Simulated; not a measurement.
**A rate constant, worked out**

An elementary step of SiNH4Cl, closed shell (SiNH₄Cl ([NH2][SiH2][Cl]) → SiNH₂Cl ([NH][SiH][Cl]) + H₂; Si–H, N–H broken or loosened, H–H formed or tightened). The start structure is the reactant molecule, and the electronic barrier above it is 3.533 eV by CCSD(T) at an estimated basis limit (MP2 extrapolated from triple and quadruple zeta, plus CCSD(T) − MP2 in triple zeta). Program: an electronic-structure code. Basis: def2-TZVPP and def2-QZVPP. Cores are frozen in the correlated methods. Extrapolation: Hartree–Fock as exp(−7.88 √X), correlation as X^−2.97. Harmonic wavenumbers at PBE0-D4/def2-TZVP, in cm⁻¹:

Start: 233, 243, 428, 526, 536, 759, 875, 899, 912, 939, 1585, 2258, 2269, 3604, 3697.

Saddle: 1058i, 245, 261, 303, 533, 664, 710, 835, 951, 1028, 1150, 1838, 2230, 2380, 3688.

(1) Work out the transition-state-theory rate constant at 800 K from these numbers alone (harmonic vibrations; rotation, path degeneracy and anharmonicity left out), and the Wigner tunnelling factor. Use 1 cm⁻¹ = 1.2398 × 10⁻⁴ eV and k_B = 8.617 × 10⁻⁵ eV/K.

No T1 diagnostic of these runs exceeds 0.017.

Answers

(1) Zero-point energies, half the sums: start 19763/2 cm⁻¹ = 1.2251 eV; saddle, real modes only, 16816/2 cm⁻¹ = 1.0425 eV.
Barrier with zero-point energy: 3.533 + 1.0425 − 1.2251 = 3.3504 eV.
k_BT = 0.06894 eV, so the barrier is 48.60 k_BT.
Vibrational partition functions from the zero-point level, ln q = −Σ ln(1 − exp(−hν/k_BT)): start 4.969, saddle 4.881.
k = (k_BT/h) exp(ln q‡ − ln q) exp(−E0/k_BT), with log₁₀(k_BT/h in s⁻¹) = 13.22: log₁₀ k = 13.22 + (-0.088 − 48.60)/2.3026 = -7.92, so k ≈ 1 × 10^(-8) s⁻¹.
Wigner factor: 1 + (hν‡/k_BT)²/24 = 1 + (1.90)²/24 = 1.15. A change of 1 kcal/mol (0.043 eV) in the barrier would change k by a factor of 1.9 at this temperature.

Labels in which every atom is bracketed show which atoms are joined, not bond orders.

For scale, one of the runs: CCSD(T)/def2-TZVPP, 171 basis functions, launched by `dft run in.yaml --threads 2 --pin off --events-out ev --progress --plain --max-ram 4352MiB`. Hardware: 2 CPU threads of an Arm Neoverse V2, shared host. Wall time 20 s; peak host memory 1.4 GiB.
